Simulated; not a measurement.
1T (CdI2-type) ZrS2

All values below come from PBEsol (plane waves, PAW).

Cell: relaxed at this level.

- interlayer binding energy = 3.7 meV/Å²
- layer repeat distance = 5.886 Å
- gap between the layers = 2.980 Å

Note: the cell comes from a level without a dispersion term, which matters for the spacing of layers, chains or molecules; the cell has widely spaced layers and the level no dispersion term, so their spacing and the moduli can rest on weak binding.

Static lattice: no zero-point or thermal effects.

The program is a first-principles code.
